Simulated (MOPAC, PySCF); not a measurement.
C₂H₄O₂, SMILES `CC(=O)O` (O–C–O–H torsion 0°), neutral singlet in the gas phase. 

Cartesian coordinates (Å):
```xyz
8

C     -0.9625    -0.0529     0.0691
C      0.4836     0.2957    -0.1532
O      0.9073     1.3284    -0.6287
O      1.3060    -0.7167     0.2538
H     -1.2168    -0.9689    -0.4822
H     -1.1399    -0.2563     1.1344
H     -1.5944     0.7746    -0.2656
H      2.2167    -0.4039     0.0725
```
Charge 0, multiplicity 1.

All levels are single points at this geometry (PBE-D3(BJ)/def2-TZVP); Pople sets use spherical d functions. Orbital energies aren't observables, and empty levels follow the basis.

HF/6-31G* in PySCF gives gap (eV) = 17.13.

Q: Estimate the gap (eV) from each of these levels: PBE-D3(BJ)/def2-TZVP in PySCF; B3LYP/3-21G in PySCF; B3LYP/6-311+G** in PySCF; B3LYP/6-31G* in PySCF; BP86/6-31G* in PySCF; M06-2X/6-31G* in PySCF; PBE/6-31G* in PySCF; HF/3-21G in PySCF; HF/STO-3G in PySCF; AM1 in MOPAC; PM3 in MOPAC; PM7 in MOPAC.

A: 
```
level                          gap (eV)
-----------------------------  --------
PBE-D3(BJ)/def2-TZVP in PySCF      5.39
B3LYP/3-21G in PySCF               7.67
B3LYP/6-311+G** in PySCF           7.63
B3LYP/6-31G* in PySCF              7.71
BP86/6-31G* in PySCF               5.41
M06-2X/6-31G* in PySCF            11.09
PBE/6-31G* in PySCF                5.39
HF/3-21G in PySCF                 16.96
HF/STO-3G in PySCF                17.74
AM1 in MOPAC                      12.67
PM3 in MOPAC                      12.37
PM7 in MOPAC                      12.02
```
